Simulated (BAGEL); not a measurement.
# One shape, several levels: C3H4ClO− (SMILES C/C(Cl)=C\[O-])

We compute a comparison of 4 runs (HF/6-31G*, B3LYP/6-31G*, PBE0/6-31G*, RI-MP2/6-31G*) of C3H4ClO−. 

Program for the calculation: BAGEL 1.2.2.

1 further run of the same task is left out (set aside as unsound or not needed).

### Step 1. Starting point

C3H4ClO−: 9 atoms, total charge -1, spin state singlet. As SMILES, `C/C(Cl)=C\[O-]`. Geometry: relaxed at GFN2-xTB.

Bond lengths: C1–C2 1.491 Å, C2–Cl3 1.770 Å, C2–C4 1.357 Å, C4–O5 1.259 Å, C1–H6 1.097 Å, C1–H7 1.089 Å, C1–H8 1.098 Å, C4–H9 1.121 Å. Some angles: C1–C2–Cl3 114.1°, C1–C2–C4 127.2°, Cl3–C2–C4 118.8°, C2–C4–O5 126.5°, C2–C1–H6 112.5°, C2–C1–H7 106.5°, C2–C1–H8 112.5°, C2–C4–H9 114.8°, O5–C4–H9 118.7°, H6–C1–H7 108.9°.

### Step 2. A single-point energy at HF/6-31G(d) (density fitting with qzvpp-jkfit, spherical functions) (run 1)

hf.json reads:

```json
{ "bagel" : [

{
  "title" : "molecule",
  "basis" : "6-31gs.json",
  "df_basis" : "qzvpp-jkfit",
  "angstrom" : true,
  "geometry" : [
    { "atom" : "C", "xyz" : [   -0.107240,   -0.900900,   -0.745160 ] },
    { "atom" : "C", "xyz" : [   -0.011660,   -0.027970,    0.459790 ] },
    { "atom" : "Cl", "xyz" : [   -0.146170,   -0.899530,    1.994600 ] },
    { "atom" : "C", "xyz" : [    0.165430,    1.316690,    0.485280 ] },
    { "atom" : "O", "xyz" : [    0.279180,    2.076800,   -0.511670 ] },
    { "atom" : "H", "xyz" : [    0.686660,   -1.657730,   -0.778410 ] },
    { "atom" : "H", "xyz" : [   -0.007120,   -0.246490,   -1.609440 ] },
    { "atom" : "H", "xyz" : [   -1.068550,   -1.426820,   -0.806850 ] },
    { "atom" : "H", "xyz" : [    0.209470,    1.765950,    1.511870 ] }
  ]
},
{
  "title" : "hf",
  "charge" : -1
},
{
  "title" : "print",
  "file" : "orbitals.molden",
  "orbitals" : true
}

]}
```

The basis set 6-31G* is read from a file made from the Basis Set Exchange's data (not shown).

Command:

```bash
BAGEL_NUM_THREADS=1 BAGEL hf.json > hf.out
```

Log:

```text
* using 1 threads per process

  ===============================================================
  ===============================================================

  *** Geometry ***

  { "atom" : "C", "xyz" : [     -0.202654,     -1.702454,     -1.408148 ] },
  { "atom" : "C", "xyz" : [     -0.022034,     -0.052856,      0.868877 ] },
  { "atom" : "Cl", "xyz" : [     -0.276221,     -1.699865,      3.769248 ] },
  { "atom" : "C", "xyz" : [      0.312617,      2.488183,      0.917046 ] },
  { "atom" : "O", "xyz" : [      0.527574,      3.924583,     -0.966916 ] },
  { "atom" : "H", "xyz" : [      1.297599,     -3.132656,     -1.470982 ] },
  { "atom" : "H", "xyz" : [     -0.013455,     -0.465799,     -3.041401 ] },
  { "atom" : "H", "xyz" : [     -2.019267,     -2.696299,     -1.524726 ] },
  { "atom" : "H", "xyz" : [      0.395841,      3.337162,      2.857020 ] },

  Number of auxiliary basis functions:      502

  Since a DF basis is specified, we compute 2- and 3-index integrals:
    o Being stored without compression. Storage requirement is 0.027 GB

  Number of basis functions:       82
  Number of electrons      :       47

    * METHOD: MOLECULE                             0.26

  *** RHF ***

  === Nuclear Repulsion ===
   202.9172546683

      * DIIS with orbital gradients will be used.

  === RHF iteration (6-31gs.json) ===
      0       -649.98318782          0.01957251           0.08
      1       -650.12703173          0.01469672           0.08
      2       -650.23746467          0.00238612           0.08
      3       -650.24154609          0.00094129           0.08
      4       -650.24221027          0.00023397           0.08
      5       -650.24232370          0.00012979           0.09
      6       -650.24234588          0.00004996           0.08
      7       -650.24235040          0.00001378           0.08
      8       -650.24235066          0.00000463           0.08
      9       -650.24235068          0.00000282           0.08
     10       -650.24235069          0.00000089           0.08
     11       -650.24235069          0.00000030           0.08
     12       -650.24235069          0.00000010           0.08
     13       -650.24235069          0.00000004           0.08
     14       -650.24235069          0.00000001           0.08
    * SCF iteration converged.

    * Permanent dipole moment:
           (    0.193012,     1.421183,    -0.588621) a.u.

    * METHOD: HF                                   1.43

    * METHOD: PRINT                                0.01

  ===============================================================
```

It took 1.9 s on 1 thread of Arm Neoverse V2, shared host; peak memory 0.12 GiB.

### Step 3. A single-point energy at B3LYP/6-31G(d) (density fitting with qzvpp-jkfit, spherical functions) (run 2)

input.json reads:

```json
{ "bagel" : [

{
  "title" : "molecule",
  "basis" : "6-31gs.json",
  "df_basis" : "qzvpp-jkfit",
  "angstrom" : true,
  "geometry" : [
    { "atom" : "C", "xyz" : [   -0.107240,   -0.900900,   -0.745160 ] },
    { "atom" : "C", "xyz" : [   -0.011660,   -0.027970,    0.459790 ] },
    { "atom" : "Cl", "xyz" : [   -0.146170,   -0.899530,    1.994600 ] },
    { "atom" : "C", "xyz" : [    0.165430,    1.316690,    0.485280 ] },
    { "atom" : "O", "xyz" : [    0.279180,    2.076800,   -0.511670 ] },
    { "atom" : "H", "xyz" : [    0.686660,   -1.657730,   -0.778410 ] },
    { "atom" : "H", "xyz" : [   -0.007120,   -0.246490,   -1.609440 ] },
    { "atom" : "H", "xyz" : [   -1.068550,   -1.426820,   -0.806850 ] },
    { "atom" : "H", "xyz" : [    0.209470,    1.765950,    1.511870 ] }
  ]
},
{
  "title" : "ks",
  "xc_func" : "b3lyp",
  "charge" : -1
},
{
  "title" : "print",
  "file" : "orbitals.molden",
  "orbitals" : true
}

]}
```

The basis set 6-31G* is read from a file made from the Basis Set Exchange's data (not shown).

Command:

```bash
BAGEL_NUM_THREADS=1 BAGEL input.json > input.out
```

Log:

```text
* using 1 threads per process

  ===============================================================
  ===============================================================

  *** Geometry ***

  { "atom" : "C", "xyz" : [     -0.202654,     -1.702454,     -1.408148 ] },
  { "atom" : "C", "xyz" : [     -0.022034,     -0.052856,      0.868877 ] },
  { "atom" : "Cl", "xyz" : [     -0.276221,     -1.699865,      3.769248 ] },
  { "atom" : "C", "xyz" : [      0.312617,      2.488183,      0.917046 ] },
  { "atom" : "O", "xyz" : [      0.527574,      3.924583,     -0.966916 ] },
  { "atom" : "H", "xyz" : [      1.297599,     -3.132656,     -1.470982 ] },
  { "atom" : "H", "xyz" : [     -0.013455,     -0.465799,     -3.041401 ] },
  { "atom" : "H", "xyz" : [     -2.019267,     -2.696299,     -1.524726 ] },
  { "atom" : "H", "xyz" : [      0.395841,      3.337162,      2.857020 ] },

  Number of auxiliary basis functions:      502

  Since a DF basis is specified, we compute 2- and 3-index integrals:
    o Being stored without compression. Storage requirement is 0.027 GB

  Number of basis functions:       82
  Number of electrons      :       47

    * METHOD: MOLECULE                             0.26

  *** Kohn-Sham DFT ***

    * Removing 17755 points whose weight is below 1.00e-10
    * Grid points: 116399

  === Nuclear Repulsion ===
   202.9172546683

       - DIIS with orbital gradients will be used.

  === KS iteration (b3lyp / 6-31gs.json) ===
      0       -578.57938998          0.13441007           0.42
      1       -459.08990857          0.26926978           0.44
      2       -544.75581518          0.14231511           0.40
      3       -612.00531828          0.15441146           0.39
      4       -630.87963730          0.10368461           0.45
      5       -629.37012675          0.14946174           0.39
      6       -631.44028216          0.14102920           0.40
      7       -635.57210324          0.12793189           0.39
      8       -547.36252533          0.16154152           0.38
      9       -650.61973360          0.05043196           0.37
     10       -649.78960140          0.05551456           0.37
     11       -651.97478303          0.01763312           0.40
     12       -652.04375811          0.01303339           0.40
     13       -652.13071217          0.00296315           0.40
     14       -652.13364313          0.00183368           0.40
     15       -652.13577267          0.00064557           0.41
     16       -652.13595837          0.00020782           0.41
     17       -652.13598800          0.00012731           0.41
     18       -652.13599608          0.00001478           0.40
     19       -652.13599621          0.00000812           0.40
     20       -652.13599622          0.00000535           0.40
     21       -652.13599623          0.00000141           0.40
     22       -652.13599624          0.00000075           0.40
     23       -652.13599624          0.00000014           0.40
     24       -652.13599624          0.00000007           0.40
     25       -652.13599624          0.00000002           0.40
     26       -652.13599624          0.00000001           0.41
    * SCF iteration converged.

    * Permanent dipole moment:
           (    0.180647,     1.338743,    -0.454690) a.u.

    * METHOD: KS                                  11.41

    * METHOD: PRINT                                0.01

  ===============================================================
```

It took 12 s on 1 thread of Arm Neoverse V2, shared host; peak memory 0.46 GiB.

Run 3 isn't shown in full; the table further down has it.

### Step 4. The energy at RI-MP2/6-31G(d) (density fitting with qzvpp-jkfit, spherical functions) (run 4)

input.json reads:

```json
{ "bagel" : [

{
  "title" : "molecule",
  "basis" : "6-31gs.json",
  "df_basis" : "qzvpp-jkfit",
  "angstrom" : true,
  "geometry" : [
    { "atom" : "C", "xyz" : [      -0.107240,      -0.900900,      -0.745160 ] },
    { "atom" : "C", "xyz" : [      -0.011660,      -0.027970,       0.459790 ] },
    { "atom" : "Cl", "xyz" : [      -0.146170,      -0.899530,       1.994600 ] },
    { "atom" : "C", "xyz" : [       0.165430,       1.316690,       0.485280 ] },
    { "atom" : "O", "xyz" : [       0.279180,       2.076800,      -0.511670 ] },
    { "atom" : "H", "xyz" : [       0.686660,      -1.657730,      -0.778410 ] },
    { "atom" : "H", "xyz" : [      -0.007120,      -0.246490,      -1.609440 ] },
    { "atom" : "H", "xyz" : [      -1.068550,      -1.426820,      -0.806850 ] },
    { "atom" : "H", "xyz" : [       0.209470,       1.765950,       1.511870 ] }
  ]
},

{
  "title" : "hf",
  "charge" : -1
},

{
  "title" : "mp2",
  "charge" : -1,
  "ncore" : 9
}

]}
```

The basis set 6-31G* is read from a file made from the Basis Set Exchange's data (not shown).

Command:

```bash
BAGEL_NUM_THREADS=1 BAGEL input.json > input.out
```

Log:

```text
* using 1 threads per process

  ===============================================================
  ===============================================================

  *** Geometry ***

  { "atom" : "C", "xyz" : [     -0.202654,     -1.702454,     -1.408148 ] },
  { "atom" : "C", "xyz" : [     -0.022034,     -0.052856,      0.868877 ] },
  { "atom" : "Cl", "xyz" : [     -0.276221,     -1.699865,      3.769248 ] },
  { "atom" : "C", "xyz" : [      0.312617,      2.488183,      0.917046 ] },
  { "atom" : "O", "xyz" : [      0.527574,      3.924583,     -0.966916 ] },
  { "atom" : "H", "xyz" : [      1.297599,     -3.132656,     -1.470982 ] },
  { "atom" : "H", "xyz" : [     -0.013455,     -0.465799,     -3.041401 ] },
  { "atom" : "H", "xyz" : [     -2.019267,     -2.696299,     -1.524726 ] },
  { "atom" : "H", "xyz" : [      0.395841,      3.337162,      2.857020 ] },

  Number of auxiliary basis functions:      502

  Since a DF basis is specified, we compute 2- and 3-index integrals:
    o Being stored without compression. Storage requirement is 0.027 GB

  Number of basis functions:       82
  Number of electrons      :       47

    * METHOD: MOLECULE                             0.27

  *** RHF ***

  === Nuclear Repulsion ===
   202.9172546683

      * DIIS with orbital gradients will be used.

  === RHF iteration (6-31gs.json) ===
      0       -649.98318782          0.01957251           0.08
      1       -650.12703173          0.01469672           0.08
      2       -650.23746467          0.00238612           0.08
      3       -650.24154609          0.00094129           0.08
      4       -650.24221027          0.00023397           0.08
      5       -650.24232370          0.00012979           0.08
      6       -650.24234588          0.00004996           0.09
      7       -650.24235040          0.00001378           0.08
      8       -650.24235066          0.00000463           0.08
      9       -650.24235068          0.00000282           0.08
     10       -650.24235069          0.00000089           0.08
     11       -650.24235069          0.00000030           0.08
     12       -650.24235069          0.00000010           0.08
     13       -650.24235069          0.00000004           0.08
     14       -650.24235069          0.00000001           0.08
    * SCF iteration converged.

    * Permanent dipole moment:
           (    0.193012,     1.421183,    -0.588621) a.u.

    * METHOD: HF                                   1.41

  *** RHF ***

  === Nuclear Repulsion ===
   202.9172546683

      * DIIS with orbital gradients will be used.

  === RHF iteration (6-31gs.json) ===
      0       -650.24235069          0.00000000           0.08
    * SCF iteration converged.

    * Permanent dipole moment:
           (    0.193012,     1.421183,    -0.588621) a.u.

  === DF-MP2 calculation ===

    * freezing 9 orbitals
    * 3-index integral transformation done
    * assembly done

      MP2 correlation energy:   -0.6917901703      0.06

      MP2 total energy:       -650.9341408615

    * METHOD: MP2                                  0.24

  ===============================================================
```

Run time: 2.1 s. Hardware: 1 thread of Arm Neoverse V2, shared host; peak memory 0.12 GiB.

### Step 5. The series

```
run                                                                  level  frozen core orbitals  energy (Eh)  HOMO energy (eV)  LUMO energy (eV)  HOMO–LUMO gap (eV)  wall time
  1      HF/6-31G* (density fitting with qzvpp-jkfit, spherical functions)                     –  -650.242351             -2.04             11.01               13.05      1.9 s
  2   B3LYP/6-31G* (density fitting with qzvpp-jkfit, spherical functions)                     –  -652.135996              1.02              6.62                5.60       12 s
  3    PBE0/6-31G* (density fitting with qzvpp-jkfit, spherical functions)                     –  -651.752386              0.75              6.81                6.06       12 s
  4  RI-MP2/6-31G* (density fitting with qzvpp-jkfit, spherical functions)                     9  -650.934141                 –                 –                   –      2.1 s
```

### Step 6. Outcome

| quantity | value |
| --- | --- |
| run 4: total energy | -650.93414 Eh |
| run 4: correlation energy (9 core orbitals frozen) | -691.8 mEh |

**Reading.** Over runs 1, 2, 3 the HOMO–LUMO gap runs from 5.60 eV (B3LYP/6-31G*) to 13.05 eV (HF/6-31G*). Exact exchange widens orbital gaps. The empty levels of an anion lie above zero and hang on the basis. Totals of different functionals can't be ranked against each other. In runs 2, 3 the HOMO lies above zero, so the outermost electron may be held by the basis alone. All runs together took 28 s, the longest 12 s.
